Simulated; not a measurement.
Two structures of CH₄FNO₂, singlet, reached by relaxing down either side of one saddle point (PBE0-D4/def2-TZVP). Energies are electronic, without zero-point energy. Basis: def2-TZVPP and def2-QZVPP; cores frozen in the correlated methods. Extrapolation: Hartree–Fock as exp(−7.88 √X), correlation as X^−2.97. First:

| atom | x (Å) | y (Å) | z (Å) |
| --- | --- | --- | --- |
| H1 | 0.0597 | 0.9019 | -1.1776 |
| O2 | -0.6389 | 0.2149 | -1.0408 |
| C3 | -0.3782 | -0.3908 | 0.1001 |
| O4 | -1.2485 | -1.3442 | 0.4054 |
| N5 | 0.6181 | -0.0785 | 0.8279 |
| H6 | 1.3302 | 1.0275 | 0.1277 |
| F7 | 1.4687 | 1.6860 | -0.6217 |
| H8 | -1.9101 | -1.3941 | -0.2957 |
| H9 | 0.6991 | -0.6227 | 1.6746 |

Second:

```tsv
atom	x (Å)	y (Å)	z (Å)
H1	0.4687	1.2981	-1.2493
O2	-0.6478	0.2040	-1.0363
C3	-0.4320	-0.3777	0.0193
O4	-1.2236	-1.3617	0.4586
N5	0.5843	-0.1193	0.8448
H6	1.2285	0.6117	0.5840
F7	1.2423	1.8515	-1.1139
H8	-1.9187	-1.4687	-0.2024
H9	0.6984	-0.6379	1.6951
```

Problem. Which bonds change from the first to the second?

Solution. CH₃NO₂ ([NH][C]([OH])[OH]) + HF → CH₃NO₂ ([NH2][C]([O])[OH]) + HF; bonds formed: H1–F7, N5–H6; bonds broken: H1–O2, H6–F7.

Problem. Give the saddle point's structure and its height above each. (To be estimated.)

Solution. By the calculation: 0.134 eV above the first and 0.800 eV above the second (CCSD(T) at an estimated basis limit (MP2 extrapolated from triple and quadruple zeta, plus CCSD(T) − MP2 in triple zeta)).
H1  (0.157, 0.951, -1.132)
O2  (-0.608, 0.248, -1.050)
C3  (-0.377, -0.366, 0.068)
O4  (-1.227, -1.321, 0.399)
N5  (0.629, -0.053, 0.806)
H6  (1.222, 0.874, 0.214)
F7  (1.344, 1.618, -0.673)
H8  (-1.897, -1.384, -0.294)
H9  (0.757, -0.566, 1.663)
(Å)

T1 diagnostic: at most 0.014.

Labels in which every atom is bracketed show which atoms are joined, not bond orders.

For scale, one of the runs: CCSD(T)/def2-TZVPP, 211 basis functions (an equivalent command: `dft run in.yaml --threads 4`). Hardware: 4 CPU threads, shared host. Wall time 73 s; peak host memory 3.4 GiB.
